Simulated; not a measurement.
Born–Oppenheimer molecular dynamics of ClH4NSi (7 atoms, charge 0, multiplicity 1). It starts from a relaxed structure.

Computed with RKS PBE/def2-SVP.

```
ensemble        : NVT, Langevin thermostat
time step       : 1 fs
steps asked     : 250
set temperature : 400 K
friction        : 0.005 /fs
seed            : 454144
```

First frame:

```xyz
7
Properties=species:S:1:pos:R:3
Si 0.050 0.000 -0.029
Cl 0.022 -0.001 2.076
N 1.616 0.000 -0.764
H 2.198 -0.839 -0.689
H 2.198 0.839 -0.688
H -0.655 1.249 -0.459
H -0.656 -1.248 -0.461
```

(1) What does the run give?

(2) What happens to the structure?

(3) How do temperature and energy run in time?

## Answers

(1) The run went to its last step.

- steps done: 250
- time covered: 250 fs
- mean temperature over the second half: 454 K
- spread of the potential energy over the second half: 11.8 meV per atom
- mean potential energy of the second half above the start: 37.3 meV per atom

The mean temperature of the second half is 14 % above the set value. A run of 0.25 ps of so small a system gives no equilibrium averages.

(2) The same pairs are bonded in the first frame and the last. Pairs count as bonded within 1.25 times the sum of covalent radii (0.12 Å more for H–H). The details hang on the random start.

(3) 
```
time (fs)  T (K)  potential energy less start (eV)
        0    343                             0.000
       21    254                             0.148
       42    306                             0.128
       63    200                             0.201
       84    220                             0.176
      105    301                             0.150
      126    347                             0.158
      147    480                             0.147
      168    477                             0.238
      189    445                             0.319
      210    507                             0.346
      231    389                             0.324
```

Run time: 6.4 min on 1 thread of Arm Neoverse V1 (shared host), peak memory 0.12 GiB.
